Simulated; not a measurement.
An input:

```yaml
crystal:
  lattice:
    - [-1.9362769269, 1.9389904751, 1.5769212026]
    - [1.9389904751, -1.9362769269, 1.5769212026]
    - [1.9372022341, 1.9372022341, -1.5736319263]
  atoms:
    - { symbol: Pa, position: [0.0, 0.0, 0.0] }
hamiltonian:
  xc: blyp
  pseudopotentials:
    kind: paw_fr
    paw:
      Pa: "pseudopotentials/Pa.paw"
basis:
  ecutwfc: 420
  fft_grid_basis: typed
kpoints:
  mp_grid: { grid: [13, 13, 11], shift: [0, 0, 0] }
magnetization:
  noncollinear: true
  spin_orbit: true
scf:
  occupations: { method: fermi_dirac, width: 0.1 }
```

and its output:

```
band count auto-derived: 32 (N_el = 13.0; filled up to band 13; 22 by the electrons, moments and atoms)
Engine: dft, aarch64-unknown-linux-gnu
Pseudopotentials: kind: paw_fr
Pseudopotential: Pa, paw_fr, valence charge 13, recommended cutoff 420 eV (normal) 
Functional definition: BLYP
  parameter beta = 0.0042
  parameter a = 0.04918
  parameter b = 0.132
  parameter c = 0.2533
  parameter d = 0.349
  exchange = b88_x(beta = beta)
  correlation = lyp_c(a = a, b = b, c = c, d = d)
non-collinear run that drives no moment, with spin-orbit: no starting moment large enough to seed its density (crystal.atoms[].spin), no starting occupations that ask for one, no magnetisation constraint and no magnetic field, so the semilocal B_xc is pinned to zero
Crystal: 1 atoms, lattice volume = 23.693 Å³
Basis set: ecut = 420 eV, 449 PW (Γ), exchange–correlation on 48×48×48 points (8 copies of the dense FFT grid, shifted against one another)
Bands: 32, of which v1, the nominal top of the filled ones, is band 13 counted from 1 (12 counted from 0)
Symmetry: 4 space group operations + 4 with time reversal
Magnetic group: BNS 12.59 (UNI 66), of the structure as read, at distance tolerance 2.9e-5 Å
k-points: 504 of 1859
Projection manifold: j_resolved (fully-relativistic pseudo-atomic orbitals)
Non-local potential: Pa, projectors of the file, l = 0: 3, l = 1: 4, l = 2: 4, l = 3: 6
PAW form: soft (Blöchl's): semilocal exchange-correlation on the pseudo side does not see the compensation charge
PAW frozen core: Pa, regenerated for the run's functional, and the local potential with it (the file was generated under x = pbe(κ = 0.804, μ = 0.2195149727645171), c = pbe(β = 0.06672455060314922))
PAW one-centre angular grid: Pa, 590 points (default); XC on 64 Gauss nodes
Initial density: superposition of atomic densities (chi_scale 0.1, normalization cell)
Initial wavefunctions: pseudopotential atomic-orbital guess
Functional: x = b88, c = lyp
SCF iter   1: F=—  HF=-13760.000355 eV  |F-HF|=—  |Δ(HF+E_count)|=         —  Δρ=7.18e-2  dr2=1.41e0  dr2_m=0.00e0 (ungated)  ethr=3.10e-3  |M|=0.00e0 ∫|m|=0.00e0 μB  |m|>n=0.0e0 m-floor=0.0e0 τ_xc=0.0e0  β_m=0.30  ⟨swp⟩=5.8  Hψ=42145  notcnv=0  defer=230
SCF iter   2: F=—  HF=-13759.749338 eV  |F-HF|=—  |Δ(HF+E_count)|=   2.51e-1  Δρ=4.59e-2  dr2=5.82e-1  dr2_m=0.00e0 (ungated)  ethr=3.10e-3  |M|=0.00e0 ∫|m|=0.00e0 μB  |m|>n=0.0e0 m-floor=0.0e0 τ_xc=0.0e0  β_m=0.54  ⟨swp⟩=2.0  Hψ=13332  notcnv=0  defer=1966
SCF iter   3: F=—  HF=-13759.574180 eV  |F-HF|=—  |Δ(HF+E_count)|=   1.75e-1  Δρ=1.12e-2  dr2=2.52e-2  dr2_m=0.00e0 (ungated)  ethr=3.10e-3  |M|=0.00e0 ∫|m|=0.00e0 μB  |m|>n=0.0e0 m-floor=0.0e0 τ_xc=0.0e0  β_m=0.76  ⟨swp⟩=2.5  Hψ=13959  notcnv=0  defer=1966
SCF iter   4: F=—  HF=-13759.581803 eV  |F-HF|=—  |Δ(HF+E_count)|=   7.62e-3  Δρ=3.82e-3  dr2=3.81e-3  dr2_m=0.00e0 (ungated)  ethr=1.94e-4  |M|=0.00e0 ∫|m|=0.00e0 μB  |m|>n=0.0e0 m-floor=0.0e0 τ_xc=0.0e0  β_m=0.71  ⟨swp⟩=2.2  Hψ=14842  notcnv=0  defer=1774
SCF iter   5: F=—  HF=-13759.580848 eV  |F-HF|=—  |Δ(HF+E_count)|=   9.56e-4  Δρ=8.05e-4  dr2=1.56e-4  dr2_m=0.00e0 (ungated)  ethr=2.93e-5  |M|=0.00e0 ∫|m|=0.00e0 μB  |m|>n=0.0e0 m-floor=0.0e0 τ_xc=0.0e0  β_m=0.70  ⟨swp⟩=2.0  Hψ=9869  notcnv=0  defer=1768
SCF iter   6: F=—  HF=-13759.580821 eV  |F-HF|=—  |Δ(HF+E_count)|=   2.68e-5  Δρ=1.45e-4  dr2=3.92e-6  dr2_m=0.00e0 (ungated)  ethr=1.20e-6  |M|=0.00e0 ∫|m|=0.00e0 μB  |m|>n=0.0e0 m-floor=0.0e0 τ_xc=0.0e0  β_m=0.72  ⟨swp⟩=2.7  Hψ=11145  notcnv=0  defer=1768
SCF iter   7: F=—  HF=-13759.580821 eV  |F-HF|=—  |Δ(HF+E_count)|=   4.50e-7  Δρ=5.14e-5  dr2=5.56e-7  dr2_m=0.00e0 (ungated)  ethr=3.01e-8  |M|=0.00e0 ∫|m|=0.00e0 μB  |m|>n=0.0e0 m-floor=0.0e0 τ_xc=0.0e0  β_m=0.74  ⟨swp⟩=2.8  Hψ=12014  notcnv=0  defer=1768
SCF iter   8: F=-13759.580821 eV  HF=-13759.580821 eV  |F-HF|=4.96e-8  |Δ(HF+E_count)|=   1.63e-8  Δρ=1.91e-5  dr2=8.02e-8  dr2_m=0.00e0 (ungated)  ethr=7.69e-10  |M|=0.00e0 ∫|m|=0.00e0 μB  |m|>n=0.0e0 m-floor=0.0e0 τ_xc=0.0e0  ⟨swp⟩=2.0  Hψ=13476  notcnv=0
SCF 1 converged in 8 iterations: F = -13759.580821 eV  dr2 = 8.02e-8
SCF converged after 8 iterations
Magnetization: |M| = 0.0000 μB,  M = (+0.0000, +0.0000, +0.0000) μB
Absolute magnetization: 0.0000 μB (∫|m|)
  site 0: m = (+0.0000, +0.0000, +0.0000) μB, |m| = 0.0000 μB  (R = 1.30 Å)
Free energy (F): -13759.580821 eV
Harris-Foulkes:  -13759.580821 eV  (|F-HF|=4.96e-8)
Internal energy: -13759.502959 eV  (E = F + TS)
E sigma→0 (E₀):  -13759.541890 eV
Entropy (-TS):   -0.077863 eV (-77.863 meV/atom)
Fermi energy:    21.824999 eV
--- Per-component energies (eV) ---
  E_band       = 79.987342
  E_kinetic    = 254.297808
  E_local      = -265.380272  (includes V_loc(G=0)·N_el)
  E_nonlocal   = 189.873596
  E_hartree    = 89.716184
  E_xc         = -232.126385
  E_vxc        = -175.148493  (∫ρ·V_xc dr)
  E_paw        = -12574.515521  (= ΣΔE_a)
  E_vpaw       = -103.092596  (= ΣTr[D̂ρ^β])
  E_aug_tail   = 0.000003  (compensation charges beyond the density's cutoff)
  E_ewald      = -1221.470566
  E_core_change = 0.102195  (= ΣΔE_core)
  E_smearing   = -0.077863  (= −TS)
  E_closure    = 0.000000  (closes the sum)
  Σ components = -13759.580821   (vs F -13759.580821, Δ=0.00e0)
```

Timing: the run behind this needed 20 s (wall time) on 4 threads (processor not recorded). The program was a development build.
